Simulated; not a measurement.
Zero-point energy: PBE against PBE0 for 7 period-2 species (kcal/mol; each level at its own relaxed geometries; where no basis is named, def2-TZVP; DFT functionals carry a dispersion term only where D3 is named).

| species | quantity | PBE |
|---|---|---|
| acetic acid, singlet | harmonic zero-point energy | 37.49 |
| boroxine (SMILES B1OBOBO1), singlet | harmonic zero-point energy | 33.40 |
| boric acid (SMILES OB(O)O), singlet | harmonic zero-point energy | 29.77 |
| B(Me)3, singlet | harmonic zero-point energy | 68.68 |
| borazine, singlet | harmonic zero-point energy | 57.02 |
| BH3(CO), singlet | harmonic zero-point energy | 22.29 |
| BF3, singlet | harmonic zero-point energy | 7.54 |

**Question.** Predict the sign and size of the difference between PBE and PBE0 for these rows.

**Answer.** Over these rows PBE lies above PBE0 in 0 and below it in 7. Mean signed difference -1.22 kcal/mol (median -1.19), mean absolute 1.22 kcal/mol. Range: -1.98 (B(Me)3, singlet) to -0.33 (BF3, singlet); the mean absolute value is 3.2 % of the mean PBE0 value.

| species | quantity | PBE | PBE0 | PBE − PBE0 |
|---|---|---|---|---|
| B(Me)3, singlet | harmonic zero-point energy | 68.68 | 70.66 | -1.98 |
| borazine, singlet | harmonic zero-point energy | 57.02 | 58.75 | -1.72 |
| acetic acid, singlet | harmonic zero-point energy | 37.49 | 38.92 | -1.43 |
| boric acid (SMILES OB(O)O), singlet | harmonic zero-point energy | 29.77 | 30.96 | -1.19 |
| boroxine (SMILES B1OBOBO1), singlet | harmonic zero-point energy | 33.40 | 34.53 | -1.14 |
| BH3(CO), singlet | harmonic zero-point energy | 22.29 | 23.03 | -0.74 |
| BF3, singlet | harmonic zero-point energy | 7.54 | 7.88 | -0.33 |

PBE0 is itself an approximate functional, so these are differences between two approximations. How the rows were picked: each rests on the lowest structure that PBE0 found for a species, here main-group singlets alone, and only if it has the bonds drawn (isomer and cluster sets apart). 7 such values of this class stand on points that pass the checks (modes over 15 cm⁻¹, clear bonding, no singlet with degenerate open orbitals and, where defined, T1 under 0.022 for singlets or 0.03 for open shells and <S²> within 0.1 of the pure value); species with a large T1 in CCSD(T) are not taken. For 7 of them PBE reaches like points (same bonds, angles within 12°, torsions within 30°, angle sums at three-coordinate atoms within 8°) that pass too. All of them are shown. Differences are taken before rounding.
